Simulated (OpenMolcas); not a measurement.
# doublet NClO+: levels of theory compared

Wanted: a comparison of 6 runs (UHF/STO-3G, UHF/3-21G, UB3LYP/6-31G*, U-r2SCAN/cc-pVTZ, UM06-L/cc-pVTZ, UPBE/cc-pVTZ) of doublet NClO+. 

The calculation is run with OpenMolcas 26.06.

### Step 1. The structure to begin with

NClO+: 3 atoms, total charge +1, spin state doublet. As SMILES of the parent species, `O=NCl`. The coordinates come from a PBE0-D4/def2-TZVP relaxation. That shape belongs to the parent species and isn't relaxed for this state.

Bond lengths: O1–N2 1.127 Å, N2–Cl3 1.944 Å. Angles: O1–N2–Cl3 113.9°.

### Step 2. The energy at UHF/STO-3G (run 1)

Contents of run.inp:

```
&GATEWAY
 BasLib=$CurrDir
 Coord
 3
 angstrom
 O        1.000080      -0.338330       0.513880
 N        0.052050      -0.599550      -0.035840
 Cl      -1.052130       0.937900      -0.478040
 Basis=STO-3G
 Group=NoSym

&SEWARD

&SCF
 UHF
 Charge=1
 Spin=2
 Thresholds=1e-10 1e-07 1e-07 1e-05
 PrOrbitals=1
```

The basis set STO-3G is read from a file made from the Basis Set Exchange's data (not shown).

Command:

```
$ export MOLCAS_MEM=1860
$ pymolcas run.inp > run.log
```

Standard output:

```text
--- Start Module: gateway ---
[...]
--- Stop Module: gateway /rc=_RC_ALL_IS_WELL_ ---
--- Start Module: seward ---
[...]
      Basis functions           19
--- Stop Module: seward /rc=_RC_ALL_IS_WELL_ ---
--- Start Module: scf ---
[...]
       Convergence after  32 Iterations
[...]
::    Total SCF energy                               -581.7375384278
[...]
      Total spin, S                                     0.6286532220
[...]
      Total electronic charge=   31.000000
      Total            charge=    1.000000
[...]
      Dipole Moment (debye):
      Origin of the operator (angstrom)=   -0.3089    0.2923   -0.1385
                   X=  1.9840E+00               Y= -1.4286E+00               Z=  9.3803E-01           Total=  2.6186E+00
      Center of Charge (angstrom)
[...]
--- Stop Module: scf /rc=_RC_ALL_IS_WELL_ ---
[...]
```

Run time: 2.9 s. Hardware: 1 thread of Intel Xeon Platinum 8259CL at 2.50GHz (Skylake/Cascade Lake), shared host; peak memory 0.37 GiB.

### Step 3. The energy at UHF/3-21G (run 2)

Contents of run.input:

```
* ClNO Hartree-Fock

&GATEWAY
  BASLIB=$CurrDir
  COORD
  3
  angstrom
  O        1.000080      -0.338330       0.513880
  N        0.052050      -0.599550      -0.035840
  Cl      -1.052130       0.937900      -0.478040
  BASIS=3-21G
  GROUP=NoSym

&SEWARD

&SCF
  UHF
  CHARGE=1
  SPIN=2
  THRESHOLDS=1e-10 1e-07 1e-07 1e-05
  PRORBITALS=0
```

The basis set 3-21G is read from a file made from the Basis Set Exchange's data (not shown).

Command:

```
$ export MOLCAS_MEM=1860
$ pymolcas run.input > run.log
```

Standard output:

```text
--- Start Module: gateway ---
[...]
--- Stop Module: gateway /rc=_RC_ALL_IS_WELL_ ---
--- Start Module: seward ---
[...]
      Basis functions           31
--- Stop Module: seward /rc=_RC_ALL_IS_WELL_ ---
[...]
--- Start Module: scf ---
[...]
       Convergence after  36 Iterations
[...]
::    Total SCF energy                               -585.3673557088
[...]
      Total spin, S                                     0.6108059411
[...]
      Total electronic charge=   31.000000
      Total            charge=    1.000000
[...]
      Dipole Moment (debye):
      Origin of the operator (angstrom)=   -0.3089    0.2923   -0.1385
                   X=  1.3491E+00               Y= -1.2224E+00               Z=  6.1085E-01           Total=  1.9203E+00
      Center of Charge (angstrom)
[...]
--- Stop Module: scf /rc=_RC_ALL_IS_WELL_ ---
[...]
```

Run time: 3.6 s. Hardware: 1 thread of Intel Xeon Platinum 8259CL at 2.50GHz (Skylake/Cascade Lake), shared host; peak memory 0.37 GiB.

### Step 4. The energy at UB3LYP/6-31G(d) (spherical functions) (run 3)

Contents of mol.inp:

```
>>> EXPORT MOLCAS_PRINT=2

&GATEWAY
  BasLib = $CurrDir
  Coord
  3
  angstrom
  O        1.000080      -0.338330       0.513880
  N        0.052050      -0.599550      -0.035840
  Cl      -1.052130       0.937900      -0.478040
  Basis = 6-31Gs
  Group = NoSym

&SEWARD
  GridInput
  Grid=UltraFine
  End of Grid

&SCF
  UHF
  Charge = 1
  Spin = 2
  KSDFT = B3LYP
  Thresholds = 1e-10 1e-07 1e-07 1e-05
  PrOrbitals = 1 1
```

The basis set 6-31G* is read from a file made from the Basis Set Exchange's data (not shown).

Command:

```
$ export MOLCAS_MEM=1860
$ pymolcas mol.inp > mol.log
```

Standard output:

```text
--- Start Module: gateway ---
[...]
--- Stop Module: gateway /rc=_RC_ALL_IS_WELL_ ---
--- Start Module: seward ---
[...]
      Basis functions           46
--- Stop Module: seward /rc=_RC_ALL_IS_WELL_ ---
[...]
--- Start Module: scf ---
[...]
       Convergence after  29 Iterations
[...]
::    Total KS-DFT energy                            -589.6613449134
[...]
      Total spin, S                                     0.5085357466
[...]
      Total electronic charge=   31.000000
      Total            charge=    1.000000
[...]
      Dipole Moment (debye):
      Origin of the operator (angstrom)=   -0.3089    0.2923   -0.1385
                   X=  9.4966E-01               Y= -8.7706E-01               Z=  4.2820E-01           Total=  1.3618E+00
      Center of Charge (angstrom)
[...]
--- Stop Module: scf /rc=_RC_ALL_IS_WELL_ ---
[...]
```

It took 20 s on 1 thread of Intel Xeon Platinum 8259CL at 2.50GHz (Skylake/Cascade Lake), shared host; peak memory 0.38 GiB.

Runs 4 to 5 aren't shown in full; the table further down has their settings and results.

### Step 5. A single-point energy at UPBE/cc-pVTZ (run 6)

Contents of job.input:

```
&GATEWAY
BasLib = $CurrDir
Coord
3
angstrom
O        1.000080      -0.338330       0.513880
N        0.052050      -0.599550      -0.035840
Cl      -1.052130       0.937900      -0.478040
Basis = cc-pVTZ
Group = NoSym
&SEWARD
GridInput
Grid=UltraFine
End of Grid
&SCF
UHF
Charge = 1
Spin = 2
KSDFT = PBE
Thresholds = 1e-10 1e-07 1e-07 1e-05
PrOrbitals = 0
```

The basis set cc-pVTZ is read from a file made from the Basis Set Exchange's data (not shown).

Command:

```
$ export MOLCAS_MEM=1860
$ pymolcas job.input > job.log
```

Standard output:

```text
--- Start Module: gateway ---
[...]
--- Stop Module: gateway /rc=_RC_ALL_IS_WELL_ ---
--- Start Module: seward ---
[...]
      Basis functions           94
--- Stop Module: seward /rc=_RC_ALL_IS_WELL_ ---
[...]
--- Start Module: scf ---
[...]
       Convergence after  31 Iterations
[...]
::    Total KS-DFT energy                            -589.4465308950
[...]
      Total spin, S                                     0.5032792145
[...]
      Total electronic charge=   31.000000
      Total            charge=    1.000000
[...]
      Dipole Moment (debye):
      Origin of the operator (angstrom)=   -0.3089    0.2923   -0.1385
                   X=  8.2473E-01               Y= -7.4760E-01               Z=  3.7338E-01           Total=  1.1741E+00
      Center of Charge (angstrom)
[...]
--- Stop Module: scf /rc=_RC_ALL_IS_WELL_ ---
[...]
```

Run time: 65 s. Hardware: 1 thread of Intel Xeon Platinum 8259CL at 2.50GHz (Skylake/Cascade Lake), shared host; peak memory 0.52 GiB.

### Step 6. Overview of the runs

```tsv
run	level	integration grid	energy (Eh)	HOMO energy (eV)	LUMO energy (eV)	⟨S²⟩	wall time
1	UHF/STO-3G	–	-581.737538	-19.83	-8.09	1.024	2.9 s
2	UHF/3-21G	–	-585.367356	-20.72	-9.27	0.984	3.6 s
3	UB3LYP/6-31G* (spherical functions)	UltraFine	-589.661345	-16.79	-14.40	0.767	20 s
4	U-r2SCAN/cc-pVTZ	UltraFine	-589.658764	-15.99	-14.89	0.765	1.7 min
5	UM06-L/cc-pVTZ	UltraFine	-589.727719	-15.72	-14.92	0.758	1.7 min
6	UPBE/cc-pVTZ	UltraFine	-589.446531	-15.68	-15.13	0.757	65 s
```

### Step 7. What came out

```
                                 quantity          value
                      run 6: total energy  -589.44653 Eh
run 6: HOMO energy (highest over α and β)      -15.68 eV
 run 6: LUMO energy (lowest over α and β)      -15.13 eV
                              run 6: ⟨S²⟩          0.757
```

**Reading.** Totals of different functionals can't be ranked against each other. In run 1 the basis is minimal, so the values are rough. Spin contamination of the reference: run 1 ⟨S²⟩ = 1.02, run 2 ⟨S²⟩ = 0.98. All runs together took 5 min, the longest 1.7 min.
